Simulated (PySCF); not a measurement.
All of these have the formula C4H12N2. The calculation used TDDFT B3LYP/def2-SVPD, vertical, gas phase, core orbitals frozen in the response (PySCF). Geometries: PBE0-D3(BJ)/def2-SVP; one conformer of each isolated species. Triplets are in the Tamm–Dancoff approximation.

Question: Rank by computed HOMO–LUMO gap, lowest first.
A. `CNCCNC`
B. `CNCCCN`
C. `CN[C@@H](C)CN`
D. `C[C@H](N)CCN`
E. `[C@@H](CC)(N)CN`

Answer: B (5.88 eV), A (6.15 eV), C (6.56 eV), E (6.78 eV), D (7.09 eV).

```
       SMILES  gap (eV)  α (au)  HOMO (eV)  T1 (eV)  S1 (eV)  S1 mainly
       CNCCCN      5.88    70.0      -5.62     5.00     5.07  H→L (97%)
       CNCCNC      6.15    71.4      -5.72     5.14     5.28  H→L (92%)
CN[C@@H](C)CN      6.56    70.5      -6.14     5.48     5.62  H→L (93%)
 CC[C@H](N)CN      6.78    69.9      -6.42     5.64     5.84  H→L (93%)
 C[C@H](N)CCN      7.09    70.7      -6.67     5.82     6.08  H→L (50%)
```

H and L stand for HOMO and LUMO.

- `CNCCCN`: Löwdin shares by element: HOMO nitrogen 55% or more, carbon 23% or more (atoms not listed hold the other 23%); LUMO hydrogen 26% or more, carbon 15% or more, nitrogen 10% or more (atoms not listed hold the other 49%).
- `CNCCNC`: Löwdin shares by element: HOMO nitrogen 56%, carbon 17% or more (atoms not listed hold the other 26%); LUMO carbon 38% or more, hydrogen 9% or more (atoms not listed hold the other 53%).
- `CN[C@@H](C)CN`: Löwdin shares by element: HOMO nitrogen 62%, carbon 12% or more (atoms not listed hold the other 25%); LUMO carbon 38% or more, hydrogen 11% or more (atoms not listed hold the other 52%).
- `CC[C@H](N)CN`: Löwdin shares by element: HOMO nitrogen 59%, carbon 16% or more (atoms not listed hold the other 25%); LUMO carbon 22% or more, hydrogen 15% or more (atoms not listed hold the other 63%).
- `C[C@H](N)CCN`: Löwdin shares by element: HOMO nitrogen 63%, carbon 12% or more, hydrogen 6% or more (atoms not listed hold the other 18%); LUMO carbon 25% or more, hydrogen 15% or more (atoms not listed hold the other 60%).

Run times: 5 timed runs behind this (TDDFT B3LYP/def2-SVPD; inputs of 18 atoms) took 51 s to 2.5 min of wall time each (median 77 s), on one thread (processor not recorded).
